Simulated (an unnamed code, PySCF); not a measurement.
Gas-phase reaction in SMILES: O=CO + 3 [H][H] (H2) -> C (CH4) + 2 O (H2O)
Each molecule is optimised on its own at B3LYP-D3(BJ)/def2-TZVP (unnamed code), one conformer each, not searched for the lowest.

Wanted: energy of full hydrogenation (enthalpy at 298 K, with B3LYP-D3(BJ) rigid-rotor harmonic-oscillator terms from PySCF), in kcal/mol. Valence correlation only, unless marked. No spin-orbit coupling. No relativistic terms. CBS marks a two-point X^-3 extrapolation of the correlation energy; Hartree-Fock from the larger set.

From measured enthalpies of formation at 298 K: -42.9 kcal/mol (O=CO -90.5, G2/97 table; [H][H] (H2) 0.0, ATcT 1.112; C (CH4) -17.8, ATcT 1.112; O (H2O) -57.8, ATcT 1.112). It holds spin-orbit effects, and any other conformers, which the calculations lack, and core correlation, which the frozen-core levels lack. This is an older compilation, not checked against later work.

| level | program | energy of full hydrogenation (kcal/mol) | error against measurement |
|---|---|---|---|
| HF/6-31G* | unnamed code | -34.0 | 8.9 |
| HF/cc-pVTZ | unnamed code | -41.7 | 1.2 |
| RI-HF/aug-cc-pVQZ | unnamed code | -43.8 | -0.9 |
| BLYP/def2-TZVPD | unnamed code | -33.0 | 9.9 |
| BP86/def2-TZVPD | PySCF | -35.8 | 7.1 |
| B3LYP/def2-TZVPD | unnamed code | -38.5 | 4.4 |
| r2SCANh-D4/def2-TZVPD | unnamed code + dftd4 | -39.6 | 3.3 |
| r2SCAN0-D4/def2-TZVPD | unnamed code + dftd4 | -42.6 | 0.3 |
| RPA@PBE/cc-pVQZ | unnamed code | -38.6 | 4.3 |
| RI-MP2/cc-pVQZ | unnamed code | -42.5 | 0.4 |
| RI-MP2/CBS(aug-cc-pVTZ,aug-cc-pVQZ) | unnamed code | -44.1 | -1.2 |
| SCS-MP2/STO-3G | unnamed code | -6.9 | 36.0 |
| CCSD(T)/6-31G | unnamed code | -29.7 | 13.2 |
| CCSD(T)/6-31G* | unnamed code | -18.5 | 24.4 |
| CCSD(T)/CBS(cc-pVTZ,cc-pVQZ) | unnamed code | -42.9 | 0.0 |
